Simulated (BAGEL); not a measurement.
# quartet CH4BN− at 3 levels

Aim: a comparison of 3 runs (UHF/3-21G, ROHF/6-31G*, UHF/6-31G*) of quartet CH4BN−. 

The results are computed with BAGEL 1.2.2.

### Step 1. The structure to begin with

CH4BN− has 7 atoms, charge -1, and is taken as a quartet. SMILES of the parent species: `[H]/N=C/[BH2-]`. The shape is that of a GFN2-xTB optimisation. That shape belongs to the parent species and isn't relaxed for this state.

Bond lengths: B1–C2 1.492 Å, C2–N3 1.338 Å, B1–H4 1.195 Å, B1–H5 1.208 Å, C2–H6 1.124 Å, N3–H7 1.032 Å. Angles: B1–C2–N3 126.5°, B1–C2–H6 116.6°, N3–C2–H6 116.9°, C2–B1–H4 123.7°, C2–B1–H5 119.3°, C2–N3–H7 111.7°, H4–B1–H5 117.0°.

### Step 2. A single-point energy at UHF/3-21G (density fitting with qzvpp-jkfit) (run 1)

File calc.json:

```json
{ "bagel": [

{
  "title": "molecule",
  "basis": "3-21g",
  "df_basis": "qzvpp-jkfit",
  "angstrom": "true",
  "geometry": [
    { "atom": "B", "xyz": [   -0.883400,    0.339750,   -0.602150 ] },
    { "atom": "C", "xyz": [    0.302150,    0.034770,    0.251580 ] },
    { "atom": "N", "xyz": [    0.909370,   -1.151110,    0.377660 ] },
    { "atom": "H", "xyz": [   -1.434550,   -0.471460,   -1.285810 ] },
    { "atom": "H", "xyz": [   -1.328490,    1.462600,   -0.617680 ] },
    { "atom": "H", "xyz": [    0.727020,    0.888520,    0.846320 ] },
    { "atom": "H", "xyz": [    1.707900,   -1.103070,    1.030090 ] }
  ]
},
{ "title": "uhf", "charge": -1, "nopen": 3 },
{ "title": "print", "file": "orbitals.molden", "orbitals": "true" }

]}
```

The run is started by

```
$ BAGEL_NUM_THREADS=1 BAGEL calc.json > calc.out
```

Output:

```text
* using 1 threads per process

  ===============================================================
  ===============================================================

  *** Geometry ***

[... 23 lines left out ...]
      * DIIS with orbital gradients will be used.

  === UHF iteration (3-21g) ===
      0       -118.23405641          0.05583337           0.01
      1       -118.33481777          0.02436788           0.01
      2       -118.35826650          0.01380256           0.01
[... 27 lines of this table left out ...]
     30       -118.38469071          0.00000001           0.01
    * SCF iteration converged.

    * S^2 (UHF) is 3.7707

    * Permanent dipole moment:
           (   -2.224430,     0.921085,    -1.483677) a.u.

    * METHOD: UHF                                  0.46

    * METHOD: PRINT                                0.00

  ===============================================================
```

It took 0.68 s on 1 thread of Arm Neoverse V2, shared host.

### Step 3. The energy at ROHF/6-31G(d) (density fitting with qzvpp-jkfit, spherical functions) (run 2)

File calc.json:

```json
{ "bagel" : [

{
  "title" : "molecule",
  "basis" : "6-31gs.json",
  "df_basis" : "qzvpp-jkfit",
  "angstrom" : true,
  "geometry" : [
    { "atom" : "B", "xyz" : [      -0.883400,       0.339750,      -0.602150 ] },
    { "atom" : "C", "xyz" : [       0.302150,       0.034770,       0.251580 ] },
    { "atom" : "N", "xyz" : [       0.909370,      -1.151110,       0.377660 ] },
    { "atom" : "H", "xyz" : [      -1.434550,      -0.471460,      -1.285810 ] },
    { "atom" : "H", "xyz" : [      -1.328490,       1.462600,      -0.617680 ] },
    { "atom" : "H", "xyz" : [       0.727020,       0.888520,       0.846320 ] },
    { "atom" : "H", "xyz" : [       1.707900,      -1.103070,       1.030090 ] }
  ]
},

{
  "title" : "rohf",
  "charge" : -1,
  "nopen" : 3
},

{
  "title" : "print",
  "file" : "orbitals.molden",
  "orbitals" : true
}

]}
```

The basis set 6-31G* is read from a file made from the Basis Set Exchange's data (not shown).

The run is started by

```
$ BAGEL_NUM_THREADS=1 BAGEL calc.json > calc.out
```

Output:

```text
* using 1 threads per process

  ===============================================================
  ===============================================================

  *** Geometry ***

[... 23 lines left out ...]
      * DIIS with orbital gradients will be used.

  === ROHF iteration (6-31gs.json) ===
      0       -118.82231386          0.05240055           0.02
      1       -118.95228668          0.03006925           0.02
      2       -118.98402201          0.01949847           0.02
[... 40 lines of this table left out ...]
     43       -119.03370619          0.00000001           0.02
    * SCF iteration converged.

    * S^2 (ROHF) is 3.7500

    * Permanent dipole moment:
           (   -2.173769,     0.876137,    -1.468055) a.u.

    * METHOD: ROHF                                 1.12

    * METHOD: PRINT                                0.00

  ===============================================================
```

Wall time 1.4 s (1 thread of Arm Neoverse V2, shared host).

### Step 4. A single-point energy at UHF/6-31G(d) (density fitting with qzvpp-jkfit, spherical functions) (run 3)

File input.json:

```json
{ "bagel" : [

{
  "title" : "molecule",
  "basis" : "6-31gs.json",
  "df_basis" : "qzvpp-jkfit",
  "angstrom" : "true",
  "geometry" : [
    { "atom" : "B", "xyz" : [      -0.883400,       0.339750,      -0.602150 ] },
    { "atom" : "C", "xyz" : [       0.302150,       0.034770,       0.251580 ] },
    { "atom" : "N", "xyz" : [       0.909370,      -1.151110,       0.377660 ] },
    { "atom" : "H", "xyz" : [      -1.434550,      -0.471460,      -1.285810 ] },
    { "atom" : "H", "xyz" : [      -1.328490,       1.462600,      -0.617680 ] },
    { "atom" : "H", "xyz" : [       0.727020,       0.888520,       0.846320 ] },
    { "atom" : "H", "xyz" : [       1.707900,      -1.103070,       1.030090 ] }
  ]
},

{ "title" : "uhf", "charge" : -1, "nopen" : 3 },

{ "title" : "print", "file" : "orbitals.molden", "orbitals" : "true" }

]}
```

The basis set 6-31G* is read from a file made from the Basis Set Exchange's data (not shown).

The run is started by

```
$ BAGEL_NUM_THREADS=1 BAGEL input.json > input.out
```

Output:

```text
* using 1 threads per process

  ===============================================================
  ===============================================================

  *** Geometry ***

[... 23 lines left out ...]
      * DIIS with orbital gradients will be used.

  === UHF iteration (6-31gs.json) ===
      0       -118.82231386          0.05240055           0.02
      1       -118.96396508          0.02934363           0.02
      2       -119.00032789          0.01789480           0.02
[... 29 lines of this table left out ...]
     32       -119.04496554          0.00000001           0.02
    * SCF iteration converged.

    * S^2 (UHF) is 3.7764

    * Permanent dipole moment:
           (   -2.172112,     0.883784,    -1.463627) a.u.

    * METHOD: UHF                                  0.79

    * METHOD: PRINT                                0.00

  ===============================================================
```

Wall time 1 s (1 thread of Arm Neoverse V2, shared host).

### Step 5. The series

```
run                                                                level  energy (Eh)   ⟨S²⟩  wall time
  1                         UHF/3-21G (density fitting with qzvpp-jkfit)  -118.384691  3.771     0.68 s
  2  ROHF/6-31G* (density fitting with qzvpp-jkfit, spherical functions)  -119.033706  3.750      1.4 s
  3   UHF/6-31G* (density fitting with qzvpp-jkfit, spherical functions)  -119.044966  3.776        1 s
```

### Step 6. Summary of results

| quantity | value |
| --- | --- |
| run 3: total energy | -119.04497 Eh |
| run 3: ⟨S²⟩ | 3.776 |

In words: Over the runs the total energy spans 17.967 eV. All runs together took 3.1 s, the longest 1.4 s.
